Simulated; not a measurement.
**Nudged elastic band run: AlClH$_{6}$Si**

Input:

```yaml
crystal:
  periodic: [false, false, false]
  atoms:
    - { symbol: Al, position_ang: [-0.079114, 0.140992, 0.265952] }
    - { symbol: Cl, position_ang: [0.342338, 1.499955, 1.872821] }
    - { symbol: H, position_ang: [1.175488, -0.42976, -0.531176] }
    - { symbol: H, position_ang: [-1.582731, 0.056485, -0.234437] }
    - { symbol: Si, position_ang: [0.1626, -2.847563, 1.08096] }
    - { symbol: H, position_ang: [-0.325141, -3.015686, -0.319195] }
    - { symbol: H, position_ang: [1.642624, -2.982616, 1.189783] }
    - { symbol: H, position_ang: [-0.554841, -3.759917, 2.022627] }
    - { symbol: H, position_ang: [-0.217823, -1.442888, 1.538668] }
basis:
  gaussian: { orbitals: cc-pVDZ }
hamiltonian:
  xc: pbe0
  dispersion: d4
neb:
  order_check: false
  images: 5
  f_tol: 0.05
  max_iterations: 60
  final_atoms:
    - { symbol: Al, position_ang: [0.0908246, -0.38827468, -0.21274523] }
    - { symbol: Cl, position_ang: [-0.19764858, 0.38021307, 2.31324472] }
    - { symbol: H, position_ang: [1.45390327, 0.38401512, -0.52072883] }
    - { symbol: H, position_ang: [-1.30817764, 0.14821811, -0.76319277] }
    - { symbol: Si, position_ang: [0.19254343, -2.71100919, 0.64581482] }
    - { symbol: H, position_ang: [-0.79955215, -3.6920677, 0.08640828] }
    - { symbol: H, position_ang: [1.5423277, -3.37346419, 0.6321138] }
    - { symbol: H, position_ang: [-0.16186589, -2.62173638, 2.132219] }
    - { symbol: H, position_ang: [-0.24895473, -0.90689216, 2.57286921] }
  initial_path:
    images:
      - { positions_ang: [[-0.079114, 0.140992, 0.265952], [0.342338, 1.499955, 1.872821], [1.175488, -0.42976, -0.531176], [-1.582731, 0.056485, -0.234437], [0.1626, -2.847563, 1.08096], [-0.325141, -3.015686, -0.319195], [1.642624, -2.982616, 1.189783], [-0.554841, -3.759917, 2.022627], [-0.217823, -1.442888, 1.538668]] }
      - { positions_ang: [[-0.06315532, 0.08562839, 0.16335579], [0.22196704, 1.01744447, 2.09420344], [1.22223335, -0.29401663, -0.630379], [-1.51706592, 0.01280942, -0.42767988], [0.15187533, -2.7252043, 1.00653237], [-0.43253359, -3.13282927, -0.21377121], [1.60392987, -2.95760615, 1.08001116], [-0.50247091, -3.35232517, 2.08763823], [-0.12137984, -1.43489876, 1.7260921]] }
      - { positions_ang: [[-0.04719663, 0.03026477, 0.06075959], [0.10159607, 0.53493395, 2.31558589], [1.2689787, -0.15827325, -0.72958201], [-1.45140083, -0.03086616, -0.62092276], [0.14115066, -2.6028456, 0.93210473], [-0.53992619, -3.24997255, -0.10834742], [1.56523574, -2.9325963, 0.97023932], [-0.45010083, -2.94473334, 2.15264947], [-0.02493669, -1.42690952, 1.91351619]] }
      - { positions_ang: [[-0.03123795, -0.02509884, -0.04183662], [-0.01877489, 0.05242342, 2.53696833], [1.31572405, -0.02252988, -0.82878501], [-1.38573575, -0.07454174, -0.81416563], [0.13042599, -2.4804869, 0.8576771], [-0.64731878, -3.36711582, -0.00292364], [1.52654161, -2.90758645, 0.86046748], [-0.39773074, -2.53714151, 2.2176607], [0.07150647, -1.41892027, 2.10094029]] }
      - { positions_ang: [[0.00944957, -0.14615746, -0.09880615], [-0.07839945, 0.16168664, 2.4623938], [1.36178379, 0.11298512, -0.72609962], [-1.35988305, -0.00028846, -0.79717468], [0.1511318, -2.55732767, 0.78705634], [-0.69806324, -3.47543312, 0.02685367], [1.53180364, -3.06287903, 0.78434959], [-0.31910912, -2.5653398, 2.18918013], [-0.03531393, -1.24824424, 2.25824993]] }
      - { positions_ang: [[0.05013708, -0.26721607, -0.15577569], [-0.13802402, 0.27094986, 2.38781926], [1.40784353, 0.24850012, -0.62341423], [-1.33403034, 0.07396482, -0.78018373], [0.17183761, -2.63416843, 0.71643558], [-0.7488077, -3.58375041, 0.05663097], [1.53706567, -3.21817161, 0.70823169], [-0.24048751, -2.59353809, 2.16069957], [-0.14213433, -1.0775682, 2.41555957]] }
      - { positions_ang: [[0.0908246, -0.38827468, -0.21274523], [-0.19764858, 0.38021307, 2.31324472], [1.45390327, 0.38401512, -0.52072883], [-1.30817764, 0.14821811, -0.76319277], [0.19254343, -2.71100919, 0.64581482], [-0.79955215, -3.6920677, 0.08640828], [1.5423277, -3.37346419, 0.6321138], [-0.16186589, -2.62173638, 2.132219], [-0.24895473, -0.90689216, 2.57286921]] }
```

Run as:

```bash
$ dft run input.yaml --threads 2 --pin off --max-ram 3072MiB --backend cpu --events-out ev --progress --plain --runs-dir out
```

Output, in part (warnings, iteration lines, the closing report on the highest movable image, with atoms numbered from 0):

```
NEB end point (image 0): max|allowed force component| = 2.432e-2 eV/Å (the criterion of neb.relax_end_points is 1.000e-2)
NEB end point (image 6): max|allowed force component| = 2.617e-2 eV/Å (the criterion of neb.relax_end_points is 1.000e-2)
NEB iter   1: max|band force component| = 3.151e0 eV/Å  barrier→ = 3.1215 eV  barrier← = 1.7809 eV  Δτ_max = 0.1999 Å  (161 SCF iters)
NEB iter   2: max|band force component| = 1.420e0 eV/Å  barrier→ = 2.5313 eV  barrier← = 1.1906 eV  Δτ_max = 0.2000 Å  (128 SCF iters)
NEB iter   3: max|band force component| = 1.331e0 eV/Å  barrier→ = 2.1399 eV  barrier← = 0.7993 eV  Δτ_max = 0.2000 Å  (122 SCF iters)
NEB iter   4: max|band force component| = 2.274e0 eV/Å  barrier→ = 1.8022 eV  barrier← = 0.4616 eV  Δτ_max = 0.1036 Å  (124 SCF iters)
NEB iter   5: max|band force component| = 1.601e0 eV/Å  barrier→ = 1.6874 eV  barrier← = 0.3468 eV  Δτ_max = 0.0997 Å  (118 SCF iters)
NEB iter   6: max|band force component| = 8.642e-1 eV/Å  barrier→ = 1.6300 eV  barrier← = 0.2894 eV  Δτ_max = 0.2000 Å  (116 SCF iters)
NEB iter   7: max|band force component| = 3.936e-1 eV/Å  barrier→ = 1.6202 eV  barrier← = 0.2796 eV  CI = image 4  Δτ_max = 0.0509 Å  (122 SCF iters)
NEB iter   8: max|band force component| = 1.950e-1 eV/Å  barrier→ = 1.6226 eV  barrier← = 0.2820 eV  CI = image 4  Δτ_max = 0.0258 Å  (112 SCF iters)
NEB iter   9: max|band force component| = 5.989e-2 eV/Å  barrier→ = 1.6220 eV  barrier← = 0.2813 eV  CI = image 4  Δτ_max = 0.0380 Å  (112 SCF iters)
NEB iter  10: max|band force component| = 3.082e-2 eV/Å  barrier→ = 1.6216 eV  barrier← = 0.2810 eV  CI = image 4  Δτ_max = 0.0000 Å  (228 SCF iters)
Total energy: -27083.60082236 eV, -995.3039722978 hartree
Atom 0 at    -0.009438    -0.290751    -0.018818 Å, force    -0.016082     0.017207     0.022831 eV/Å
Atom 1 at    -0.016517     0.507713     2.325174 Å, force     0.005501     0.013762    -0.013620 eV/Å
Atom 2 at     1.373206     0.190836    -0.628008 Å, force     0.014436    -0.001941    -0.009021 eV/Å
Atom 3 at    -1.471977     0.026363    -0.544979 Å, force    -0.005276     0.001431     0.000065 eV/Å
Atom 4 at     0.157020    -2.686972     0.915139 Å, force     0.003187    -0.009816     0.013304 eV/Å
Atom 5 at    -0.639139    -3.404695    -0.139010 Å, force     0.005283    -0.002930    -0.007192 eV/Å
Atom 6 at     1.574524    -3.173163     0.883625 Å, force     0.000679    -0.002425    -0.001032 eV/Å
Atom 7 at    -0.435029    -3.071890     2.243612 Å, force    -0.000856     0.001796    -0.005655 eV/Å
Atom 8 at     0.030751    -0.878439     1.849268 Å, force    -0.006872    -0.017084     0.000319 eV/Å
Dipole moment:     0.008849    -0.108640     0.004632 e Å
```

It converged. A vibrational analysis at the climbing image gives one clearly imaginary mode, 528i cm⁻¹, and a faint second one (32i cm⁻¹) that may be numerical noise or a soft torsion: probably a first-order saddle point. The orbitals stay closed-shell, which can raise the energy where a bond breaks towards radicals; this wasn't checked here.

Final band (atoms are numbered from 1 in the order of the input):

| image | path coordinate (Å) | energy (kcal/mol) | Al1–Cl2 (Å) | Si5–H9 (Å) | Al1–Si5 (Å) |
| --- | --- | --- | --- | --- | --- |
| 0 | 0.00 | 0.0 | 2.15 | 1.53 | 3.11 |
| 1 | 0.62 | 0.4 | 2.15 | 1.52 | 3.23 |
| 2 | 1.24 | 2.2 | 2.16 | 1.51 | 3.18 |
| 3 | 1.86 | 17.8 | 2.25 | 1.62 | 2.84 |
| 4 | 2.48 | 37.4 | 2.48 | 2.04 | 2.58 |
| 5 | 3.14 | 33.2 | 2.63 | 2.43 | 2.48 |
| 6 | 3.80 | 30.9 | 2.66 | 2.68 | 2.48 |

Run time: 91 s on 2 threads of Arm Neoverse V2 (shared host), peak memory 0.18 GiB.
